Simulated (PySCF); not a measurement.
Gas-phase reaction: 2 C4H10 (n-butane) ⇌ 2 C2H6 + C4H8 (1-butene)

Energies from PySCF, thermal terms from the rigid-rotor harmonic-oscillator model, ideal gas at 1 bar. The comparison is the NASA 1993 polynomial table, which mixes measured and estimated data. † marks an energy on the PBE0/def2-TZVP geometry and frequencies; other levels use their own. MP2 and CCSD(T) freeze the core. 6-31G* has spherical d functions here. All species are closed-shell singlets. B3LYP is the form with VWN-RPA correlation. MP2 isn't extrapolated to the basis-set limit. CCSD(T) isn't extrapolated to the basis-set limit.

| level | ΔH°(298 K), kJ |
|---|---|
| table | 83.3 |
| B3LYP/6-31G* | 80.7 |
| CCSD(T)/def2-SVP† | ___ |
| MP2/def2-SVP† | ___ |
| PBE0/def2-SVP† | 104.7 |
| PBE0/def2-TZVP | ___ |
| r2SCAN/def2-TZVP† | 86.3 |
| ωB97X-V/def2-TZVP† | ___ |

**Question.** What belongs in the gaps?

**Answer.** 
- CCSD(T)/def2-SVP†, ΔH°(298 K), kJ: 94.1
- MP2/def2-SVP†, ΔH°(298 K), kJ: 103.8
- PBE0/def2-TZVP, ΔH°(298 K), kJ: 91.3
- ωB97X-V/def2-TZVP†, ΔH°(298 K), kJ: 96.8
